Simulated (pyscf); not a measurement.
Single points on ωB97X-D3(BJ)/def2-SVP structures (PySCF, gas phase). Correlated levels are frozen-core, on RHF or UHF. ΔMP2 is the change of the MP2 total energy from the triple- to the quadruple-zeta basis.

Problem. For `[F][BH][F]` + `[NH3]` → `[FH]` + `[NH2][BH][F]`, a four-centre exchange (singlet surface; B–F, H–N broken, F–H, B–N formed), PBE/def2-TZVP gives ΔE‡ = 0.54 eV and ΔE = +0.29 eV (zero: the separated reactants). In which direction and how far do B3LYP-D3(BJ)/def2-TZVP, ωB97M-D3(BJ)/def2-TZVP, CCSD(T)/def2-TZVPP + ΔMP2(QZVPP) move these?

Solution. B3LYP-D3(BJ): ΔE‡ = 0.75 eV, ΔE = +0.31 eV; ωB97M-D3(BJ): ΔE‡ = 0.71 eV, ΔE = +0.31 eV; CCSD(T): ΔE‡ = 0.81 eV, ΔE = +0.28 eV. PBE's barrier lies under all of them, by 0.17 to 0.27 eV. Its reaction energy lies within 0.02 eV of all of them. Low barriers are usual for a GGA, whose delocalisation error favours stretched bonds. On the reactant side the descent ends in an adduct with a B–N contact, 0.79 eV under the separated species and 1.51 eV under the saddle at ωB97X-D3(BJ)/def2-TZVP. On the product side the descent ends in a complex, 0.21 eV under the separated species and 0.61 eV under the saddle at ωB97X-D3(BJ)/def2-TZVP. What is counted as formed (B–N) is already present as a longer contact in the reactant adduct; forming that adduct is a step of its own. At ωB97X-D3(BJ) the barrier from the zero used here is 0.72 eV. One saddle was located; it need not be the lowest between these sides. The CCSD(T) − MP2 part came from the unnamed code, without density fitting, on the same reference.
